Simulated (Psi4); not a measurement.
**UB3LYP/aug-cc-pVDZ (sweep point 1) run of AlCl2 (SMILES [Cl][Al][Cl])**

Aim: the vertical electron affinity of AlCl2 at UB3LYP/aug-cc-pVDZ (sweep point 1), from 2 runs. 

Program for the calculation: Psi4 1.11.

**1. The molecule**

AlCl2: 3 atoms, total charge 0, spin state doublet. SMILES: `[Cl][Al][Cl]`. The shape is that of a PBE0-D4/def2-TZVP optimisation.

Bond lengths: Cl1–Al2 2.102 Å, Al2–Cl3 2.102 Å. Angles: Cl1–Al2–Cl3 118.9°.

**2. A single-point energy at UB3LYP/aug-cc-pVDZ (sweep point 1)**

The input, job.dat:

```
memory 1600 MB

molecule molecule1 {
  0 2
  Cl     1.374800     0.868300     0.838700
  Al    -0.432100     0.520700    -0.177200
  Cl    -0.953600    -1.453800    -0.674700
  symmetry c1
}

set {
  reference uks
  puream true
  scf_type pk
  dft_radial_points 99
  dft_spherical_points 590
  maxiter 150
}

E, wfn = energy('b3lyp/aug-cc-pVDZ', return_wfn=True)
```

Launch:

```bash
$ psi4 job.dat job.out -n 1
```

job.out:

```text
[...]
  Running in c1 symmetry.
[...]
  Nuclear repulsion =  153.526194826504110
[...]
  Multiplicity = 2
[...]
  Nalpha       = 24
  Nbeta        = 23
[...]
    Number of basis functions: 81
[...]
   @UKS iter   1: -1162.91290087927587   -1.96416e-01   4.30454e-03 ADIIS/DIIS
[...]
   @UKS iter   8: -1162.98683994241856   -1.99946e-08   1.77919e-07 DIIS
[...]
   @S^2 Observed:                7.515431325E-01
[...]
    Orbital Energies [Eh]
    ---------------------
    Alpha Occupied:
       1A   -101.546211     2A   -101.546204     3A    -56.142572
       4A     -9.466047     5A     -9.466029     6A     -7.225557
       7A     -7.225548     8A     -7.220667     9A     -7.220658
      10A     -7.220096    11A     -7.220087    12A     -4.219714
      13A     -2.773752    14A     -2.772040    15A     -2.770944
      16A     -0.835176    17A     -0.824800    18A     -0.455205
      19A     -0.398553    20A     -0.359276    21A     -0.357053
      22A     -0.341198    23A     -0.334191    24A     -0.239650
    Alpha Virtual:
      25A     -0.077756    26A     -0.011027    27A     -0.003515
[...]
  @UKS Final Energy: -1162.98683994241856
   => Energetics <=
    Nuclear Repulsion Energy =            153.5261948265041099
    One-Electron Energy =               -1913.8874581484110422
    Two-Electron Energy =                 657.9651176148207696
    DFT Exchange-Correlation Energy =     -60.5906942353322364
    Empirical Dispersion Energy =           0.0000000000000000
    VV10 Nonlocal Energy =                  0.0000000000000000
    Total Energy =                      -1162.9868399424185554
[...]
 Multipole Moments:
 ------------------------------------------------------------------------------------
     Multipole            Electronic (a.u.)      Nuclear  (a.u.)        Total (a.u.)
 ------------------------------------------------------------------------------------
 L = 1.  Multiply by 2.5417464519 to convert [e a0] to [Debye]
 Dipole X            :         -0.5072417            0.1098554           -0.3973863
 Dipole Y            :          0.6021695           -0.1303686            0.4718009
 Dipole Z            :         -0.0000000           -0.0000000           -0.0000000
 Magnitude           :                                                    0.6168565
[...]
```

It took 11 s on 1 thread of INTEL XEON PLATINUM 8581C at 2.30GHz (Emerald Rapids), shared host; peak memory 0.79 GiB.

**3. The singlet anion, same level**

The input, input.dat:

```
memory 1600 mb

molecule geom {
  -1 1
  Cl     1.374800     0.868300     0.838700
  Al    -0.432100     0.520700    -0.177200
  Cl    -0.953600    -1.453800    -0.674700
  symmetry c1
}

set basis aug-cc-pVDZ
set puream true
set scf_type pk
set dft_radial_points 99
set dft_spherical_points 590

e_tot, wfn = energy("b3lyp", return_wfn=True)
```

Launch:

```bash
$ psi4 input.dat output.dat -n 1
```

output.dat:

```text
[...]
  Running in c1 symmetry.
[...]
  Nuclear repulsion =  153.526194826504110
[...]
  Multiplicity = 1
[...]
  Nalpha       = 24
  Nbeta        = 24
[...]
    Number of basis functions: 81
[...]
   @RKS iter   1: -1162.91304294466204   -1.96558e-01   5.37608e-03 DIIS/ADIIS
[...]
   @RKS iter   8: -1163.05496959195034   -7.44149e-09   2.32321e-07 DIIS
[...]
    Orbital Energies [Eh]
    ---------------------
    Doubly Occupied:
       1A   -101.349616     2A   -101.349608     3A    -55.889862
       4A     -9.271282     5A     -9.271263     6A     -7.028756
       7A     -7.028747     8A     -7.026569     9A     -7.026560
      10A     -7.025730    11A     -7.025721    12A     -3.969689
      13A     -2.522899    14A     -2.522642    15A     -2.519943
      16A     -0.642705    17A     -0.633119    18A     -0.255305
      19A     -0.204173    20A     -0.171220    21A     -0.170971
      22A     -0.157204    23A     -0.150065    24A      0.000250
[...]
  @RKS Final Energy: -1163.05496959195034
   => Energetics <=
    Nuclear Repulsion Energy =            153.5261948265041099
    One-Electron Energy =               -1923.5189779041866132
    Two-Electron Energy =                 667.7026792103378057
    DFT Exchange-Correlation Energy =     -60.7648657246055208
    Empirical Dispersion Energy =           0.0000000000000000
    VV10 Nonlocal Energy =                  0.0000000000000000
    Total Energy =                      -1163.0549695919503392
[...]
 Multipole Moments:
 ------------------------------------------------------------------------------------
     Multipole            Electronic (a.u.)      Nuclear  (a.u.)        Total (a.u.)
 ------------------------------------------------------------------------------------
 L = 1.  Multiply by 2.5417464519 to convert [e a0] to [Debye]
 Dipole X            :          0.5799895            0.1098554            0.6898449
 Dipole Y            :         -0.6879863           -0.1303686           -0.8183550
 Dipole Z            :         -0.0000000           -0.0000000           -0.0000000
 Magnitude           :                                                    1.0703228
[...]
```

Wall time 9.9 s (1 thread of INTEL XEON PLATINUM 8581C at 2.30GHz (Emerald Rapids), shared host); peak memory 0.79 GiB.

**4. What came out**

At UB3LYP/aug-cc-pVDZ (sweep point 1):

| quantity | value |
| --- | --- |
| doublet AlCl2: total energy | -1162.98684 Eh |
| doublet AlCl2: dipole moment | 1.57 D |
| doublet AlCl2: HOMO energy (highest over α and β) | -6.52 eV |
| doublet AlCl2: LUMO energy (lowest over α and β) | -3.76 eV |
| doublet AlCl2: ⟨S²⟩ | 0.752 |
| singlet anion: total energy | -1163.05497 Eh |
| singlet anion: HOMO energy | 0.01 eV |
| singlet anion: LUMO energy | 2.77 eV |
| singlet anion: HOMO–LUMO gap (to an unbound level, set by the basis) | 2.77 eV |
| vertical electron affinity (to the singlet anion) | 1.854 eV |

In words: At fixed nuclei the extra electron is bound by 1.85 eV (43 kcal/mol). The HOMO (singlet anion) lies at positive energy, 0.01 eV; only total energies tell whether the electron is bound.
